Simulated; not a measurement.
Molecule: C₄H₅, net charge 0, doublet state. It need not be the lowest isomer of its formula. SMILES: C1[CH]CC=1
Structure (B3LYP-D3(BJ)/def2-TZVP minimum search):
```
C
H 1 1.0930
H 1 1.0930 2 108.95
C 1 1.5309 2 115.73 3 132.45
H 4 1.0791 1 133.51 2 -64.61
C 4 1.3938 5 135.05 1 -180.00
H 6 1.0818 4 133.11 5 0.00
C 6 1.3938 7 133.11 4 180.00
H 8 1.0791 6 135.05 7 0.00
```
Charge 0, spin multiplicity 2.

Quantity: atomisation energy (electronic, to ground-state atoms), in kJ/mol. Cores are frozen in the correlated levels unless marked. Open shells are spin-unrestricted. Spin-orbit coupling is left out. No relativistic terms. The coupled-cluster limit lacks core correlation, which all-electron functionals hold. CBS(X,Y): correlation extrapolated as X^-3; Hartree-Fock from the larger set. [CCSD(T)-MP2]/basis is that difference in the basis named.

The UHF reference is spin-contaminated (<S^2> 0.21 over the pure value in the largest basis). 

| level | program | atomisation energy (kJ/mol) |
|---|---|---|
| PBE0/def2-TZVPD | unnamed code | 3830.7 |
| CAM-B3LYP-D4/def2-TZVPD | unnamed code + dftd4 | 3793.5 |
| LC-wPBE/def2-TZVPD | unnamed code | ___ |
| RI-MP2/CBS(cc-pVTZ,cc-pVQZ)+[CCSD(T)-MP2]/cc-pVTZ | unnamed code | ___ |

Q: Some entries are withheld; supply them.

A: 
- LC-wPBE/def2-TZVPD, atomisation energy (kJ/mol): 3804.5
- RI-MP2/CBS(cc-pVTZ,cc-pVQZ)+[CCSD(T)-MP2]/cc-pVTZ, atomisation energy (kJ/mol): 3764.3
